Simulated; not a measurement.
Input file:

```yaml
crystal:
  periodic: [false, false, false]
  atoms:
    - {symbol: Hf, position_ang: [0.000000, 0.000000, 0.000000]}
    - {symbol: Ge, position_ang: [0.000000, 0.000000, 2.157000]}
basis:
  gaussian: {orbitals: def2-SVP}
magnetization: {spin_polarized: false}
correlation: {method: bccd, electrons: outside_noble_gas, diis_vectors: 4}
accuracy: high
```

```sh
$ dft run in.yaml --threads 1 --pin off --events-out ev --progress --plain --max-ram 2393MiB
```

The program prints:

```
1159 factors; integrals over basis functions are off by at most 4.6e-9 eV
mean field evaluation 1: about -57748.5490 eV, gradient 2.9e1 eV
mean field evaluation 2: about -57748.7020 eV, gradient 2.9e1 eV
mean field evaluation 4: about -57752.5151 eV, gradient 3.3e0 eV
mean field evaluation 8: about -57752.5924 eV, gradient 5.8e-1 eV
mean field evaluation 16: about -57752.6093 eV, gradient 1.6e-4 eV
mean field evaluation 32: about -57745.0518 eV, gradient 2.3e1 eV
mean field evaluation 64: about -57751.7010 eV, gradient 7.1e0 eV
mean field evaluation 96: about -57751.2759 eV, gradient 1.5e0 eV
mean field evaluation 128: about -57746.6772 eV, gradient 1.8e-1 eV
mean field evaluation 160: about -57751.2908 eV, gradient 1.3e-1 eV
...
cycle  25  -5.02692824 eV  change    6.8e-7 eV  update   2.1e-7
cycle  26  -5.02692838 eV  change   -1.5e-7 eV  update   1.0e-7
cycle  27  -5.02692835 eV  change    3.6e-8 eV  update   5.2e-8
cycle  28  -5.02692832 eV  change    2.3e-8 eV  update   2.7e-8
cycle  29  -5.02692834 eV  change   -2.0e-8 eV  update   1.5e-8
cycle  30  -5.02692834 eV  change   1.5e-10 eV  update   8.0e-9
cycle  31  -5.02692834 eV  change   -1.2e-9 eV  update   4.9e-9
cycle  32  -5.02692834 eV  change    1.2e-9 eV  update   2.0e-9
cycle  33  -5.02692834 eV  change   1.5e-10 eV  update   1.2e-9
cycle  34  -5.02692834 eV  change   2.7e-10 eV  update  5.8e-10
WARN: the results are in doubt because among natural orbitals full CI differs from the method by -0.101 eV
Total energy: -57757.63623007 eV, -2122.5539819231 hartree
In doubt: among natural orbitals full CI differs from the method by -0.101 eV
```

Ran on 1 thread of Arm Neoverse V1, shared host: 9 s wall, 0.18 GiB peak host memory.
